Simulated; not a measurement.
## Smallest direct gap on the k points sampled of zinc-blende CdS (metastable phase) at several levels of theory

No measured gap is given here.

| level (code) | value (eV) | cell (Å³/atom) |
|---|---|---|
| LDA+SOC | 0.87 | 24.62 |
| PBEsol+SOC | 1.00 | 24.62 |
| RPBE | 1.35 | 24.62 |
| PBEsol-D3(BJ) | 1.07 | 24.00 |
| rVV10 | 0.79 | 26.12 |
| r²SCAN+SOC | 1.60 | 24.62 |
| B3LYP (VWN-RPA form) | 2.42 | 24.62 |
| PBE0 | 2.82 | 24.62 |
| Hartree–Fock | 8.51 | 24.62 |

Computed values are for a static lattice. Spin–orbit coupling is included only where a level's name says +SOC; with heavier elements it mostly lowers gaps and can invert bands.  Values are at the measured cell; PBEsol-D3(BJ) at the level's own equilibrium cell; rVV10 at the level's own relaxed cell. Cutoffs and k meshes differ between the levels. The program's density-functional and Hartree–Fock values are scalar-relativistic unless marked +SOC, with PAW data made under PBE.

The program is an electronic-structure code.
